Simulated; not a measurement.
Geometry (Å), basis STO-3G:
```xyz
8

C      1.37760     0.01843     0.01132
C      0.10271     0.44662    -0.00225
H      2.05690     0.90276     0.01082
H     -0.21628     1.51104    -0.01231
C     -1.08780    -0.49381    -0.00561
H     -0.72120    -1.52504     0.00462
H     -1.74458    -0.35197     0.86878
H     -1.72994    -0.36423    -0.89269
```

Output of a run of the program:

```
Functional definition: PBE0
integrals: 0.01 GiB planned
275 factors; integrals over basis functions are off by at most 3.8e-5 eV
mean field: 0.07 GiB planned
mean field evaluation 1: about -3139.9546 eV, gradient 3.1e1 eV
mean field evaluation 2: about -3137.3029 eV, gradient 4.4e1 eV
mean field evaluation 4: about -3143.0235 eV, gradient 1.5e0 eV
mean field evaluation 8: about -3142.9952 eV, gradient 9.2e-2 eV
mean field -3142.99522024 eV, -115.5029439451 hartree, gradient 4.8e-6 eV, S^2 0.000000; 0 other end points of the search recorded, 0 dependent functions left out
reference -3142.99523330 eV, -115.5029444249 hartree; 12, 12 occupied and 8, 8 virtual orbitals, 275 factors
Total energy: -3142.99523330 eV, -115.5029444249 hartree
```

**Question.** Write an input that produces this run.

**Answer.** This is not unique; one that fits is 
Input:
```yaml
crystal:
  periodic: [false, false, false]
  atoms:
    - {symbol: C, position_ang: [1.37760322, 0.01843291, 0.01132496]}
    - {symbol: C, position_ang: [0.10270912, 0.44661529, -0.00225393]}
    - {symbol: H, position_ang: [2.05690146, 0.90275969, 0.01081884]}
    - {symbol: H, position_ang: [-0.21628020, 1.51104003, -0.01231293]}
    - {symbol: C, position_ang: [-1.08779556, -0.49380738, -0.00560757]}
    - {symbol: H, position_ang: [-0.72120087, -1.52504187, 0.00461626]}
    - {symbol: H, position_ang: [-1.74458285, -0.35197269, 0.86878207]}
    - {symbol: H, position_ang: [-1.72993823, -0.36423013, -0.89268502]}
basis:
  gaussian:
    orbitals: STO-3G
hamiltonian:
  xc: {name: PBE0}
total_charge: -1
```
